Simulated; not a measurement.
# ZrO₂ (P2₁/c, No. 14): band gap by level of theory

No measured value is used here.

| level (code) | value (eV) | cell (Å³/atom) |
|---|---|---|
| LDA | … | 11.72 |
| PBE | … | 11.72 |
| PBEsol+SOC | 3.63 (indirect) | 11.72 |
| PBE-D3(BJ) | 3.64 | 11.79 |
| r²SCAN | 4.20 | 11.72 |
| r²SCAN-D4 | 4.17 | 11.72 |
| r²SCAN+rVV10 | 4.16 | 11.68 |
| B3LYP (VWN-RPA form) | 5.60 | 11.72 |
| Hartree–Fock | … | 11.72 |

Problem. Some entries are withheld; supply them.

Solution. 
- LDA, value (eV): 3.59
- PBE, value (eV): 3.71
- Hartree–Fock, value (eV): 13.93

Computed values are for a static lattice. Spin–orbit coupling is included only where a level's name says +SOC; with heavier elements it mostly lowers gaps and can invert bands.  PBE-D3(BJ), r²SCAN-D4, r²SCAN+rVV10: the gap is read on the k mesh or supercell of the run alone and can be too large. Values are at the measured cell; PBE-D3(BJ) at the level's own equilibrium cell; r²SCAN-D4 at the level's own relaxed cell; r²SCAN+rVV10 at the level's own equilibrium cell. Cutoffs and k meshes differ between the levels. The program's density-functional and Hartree–Fock values are scalar-relativistic unless marked +SOC, with PAW data made under PBE.
